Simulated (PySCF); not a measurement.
Dissociation curve of SMILES FC(F)F, singlet. The C2–H5 bond (C2 also carries F, F, F; H5 carries nothing else) is stretched with both fragments frozen at the PBE0/def2-TZVP optimised geometry.

UKS-LDA (SVWN5)/6-31G* = unrestricted LDA (SVWN5)/6-31G*, spherical d run with PySCF 2.14.0; UKS-PBE0 = PySCF with unrestricted PBE0/cc-pVDZ; RMP2/6-31G* = PySCF with restricted MP2 (frozen core)/6-31G*, spherical d.

Energies are in eV, each relative to the lowest point of its own curve near equilibrium.

| R / Å | UKS-LDA (SVWN5)/6-31G* | UKS-PBE0 | RMP2/6-31G* |
|---|---|---|---|
| 0.87 | 1.473 | 1.453 | 1.363 |
| 0.94 | 0.625 | 0.604 | 0.542 |
| 0.98 | 0.331 | 0.312 | 0.267 |
| 1.02 | 0.141 | 0.128 | 0.099 |
| 1.07 | 0.020 | 0.015 | 0.007 |
| 1.09 | 0.000 | 0.000 | 0.000 |
| 1.14 | 0.009 | 0.022 | 0.041 |
| 1.19 | 0.083 | 0.111 | 0.149 |
| 1.27 | 0.295 | 0.353 | 0.416 |
| 1.36 | 0.619 | 0.715 | 0.803 |
| 1.48 | 1.118 | 1.270 | 1.380 |
| 1.65 | 1.848 | 2.087 | 2.210 |
| 1.80 | 2.459 | 2.776 | 2.893 |
| 1.95 | 3.019 | 3.406 | 3.508 |
| 2.20 | 3.828 | 4.117 | 4.372 |
| 2.43 | 4.406 | 4.423 | 4.986 |
| 2.64 | 4.719 | 4.562 | 5.401 |
| 2.94 | 4.959 | 4.654 | 5.766 |
| 3.31 | — | 4.698 | 5.879 |
| 3.78 | — | 4.717 | 5.582 |

At the longest distance, 3.78 Å, RMP2/6-31G* lies highest above its minimum (5.582 eV) and UKS-PBE0 lowest (4.717 eV).

The RMP2/6-31G* curve passes through a maximum at 3.31 Å and then falls by 0.297 eV up to the last usable point.

A dash means that the run gave no value there, or that the column was ended at a point which the program doubted or which failed a test of continuity chosen for this set; such a test can also cut sound points.

The unrestricted solution behind UKS-LDA (SVWN5)/6-31G* changes between 2.94 and 3.31 Å, which can leave a kink. The unrestricted determinant behind UKS-LDA (SVWN5)/6-31G* is spin-contaminated at 2.43 to 2.94 Å (<S²> up to 0.8, against 0.00 for a pure singlet). The unrestricted determinant behind UKS-PBE0 is spin-contaminated at 2.20 to 3.78 Å (<S²> up to 1.0, against 0.00 for a pure singlet). The restricted form behind RMP2/6-31G* keeps the bonding electrons paired and can't separate into open-shell fragments.
